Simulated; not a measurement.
This script drives the program, Python API.

`composite_bfh2o.py`:
```python
# -*- coding: utf-8 -*-
'''Relax BFH2O cheaply, then refine its energy.'''

import itertools

import dft as az
from ase.data import atomic_numbers, covalent_radii
import numpy as np


def main():
    geometry_ang = [
        ('O', [-1.0176, -0.3713, -0.0126]),
        ('B', [0.3623, -0.1108, 0.1555]),
        ('F', [1.2567, -0.4597, -0.9106]),
        ('H', [-1.3251, 0.5285, -0.4246]),
        ('H', [0.7735, 0.3395, 1.1509]),
    ]
    bfh2o = az.Crystal.molecule()
    for symbol, xyz in geometry_ang:
        bfh2o = bfh2o.atom(symbol, xyz)

    calculation = (
        bfh2o.calculation()
        .basis(gaussian='def2-SVP')
        .functional('r2scan')
    )
    symbols = [site.symbol for site in bfh2o.cartesian_sites]
    start = np.array([site.position_ang for site in bfh2o.cartesian_sites], dtype=float)
    summary = calculation.relax(force_tolerance=0.01, max_steps=100).run(threads=1, pin='off').report
    end = np.array(summary['positions_ang'])
    # pairs closer than 1.2 times the sum of covalent radii, before or after
    radius = [covalent_radii[atomic_numbers[s]] for s in symbols]
    span = lambda where, i, j: np.linalg.norm(where[i] - where[j])
    bonded = [(i, j) for i, j in itertools.combinations(range(len(symbols)), 2) if min(span(start, i, j), span(end, i, j)) < 1.2 * (radius[i] + radius[j])]
    print('pair        before    after (A)')
    for i, j in bonded:
        print(f'{symbols[i]}{i}-{symbols[j]}{j}'.ljust(10), f'{span(start, i, j):8.4f} {span(end, i, j):8.4f}')

    minimum = az.Crystal.molecule()
    for symbol, place in zip(symbols, end):
        minimum = minimum.atom(symbol, place.tolist())
    at_minimum = minimum.calculation()
    # MP2 extrapolated to the basis limit, plus the small-basis difference CCSD(T) - MP2
    level = lambda method, basis: at_minimum.basis(gaussian=basis).correlation(method).run(threads=1, pin='off').report
    small, large, cluster = level('mp2', 'cc-pVDZ'), level('mp2', 'cc-pVTZ'), level('ccsd_t', 'cc-pVDZ')
    corr = lambda each: (each['free_energy_ev'] - each['reference_energy_ev']) / 27.211386246
    mp2_limit = (27 * corr(large) - 8 * corr(small)) / 19
    pieces = {'HF / cc-pVTZ': large['reference_energy_ev'] / 27.211386246, 'MP2 correlation, DZ-TZ limit': mp2_limit, 'CCSD(T) - MP2 / cc-pVDZ': corr(cluster) - corr(small)}
    for name, value in pieces.items():
        print(f'{name:32s} {value:14.6f} Ha')
    print(f'{"sum":32s} {sum(pieces.values()):14.6f} Ha')
    print('T1 diagnostic', round(cluster['correlation']['coupled_cluster']['t1_diagnostic'], 4))


if __name__ == '__main__':
    main()
```

It is started by `python composite_bfh2o.py`. Estimate its wall time and peak memory on 1 thread of Arm Neoverse N1 (shared host).

It took about 45 s, with a peak of 0.23 GiB, for 4 runs of the engine.

```console
$ python composite_bfh2o.py
pair        before    after (A)
O0-B1        1.4143   1.3455
O0-H3        1.0363   0.9683
B1-F2        1.4347   1.3354
B1-H4        1.1673   1.2019
HF / cc-pVTZ                        -200.346070 Ha
MP2 correlation, DZ-TZ limit          -0.649727 Ha
CCSD(T) - MP2 / cc-pVDZ               -0.025069 Ha
sum                                 -201.020866 Ha
T1 diagnostic 0.0141
```

Reading the output:
- These settings explore the input space; basis and method may be short of convergence.
- The sum leaves out core correlation, relativity, the Hartree-Fock basis error and zero-point energy; a DZ-TZ extrapolation is rough.
- Inner cores stay frozen, so this is valence correlation.
- An extrapolation from small basis sets is rough.
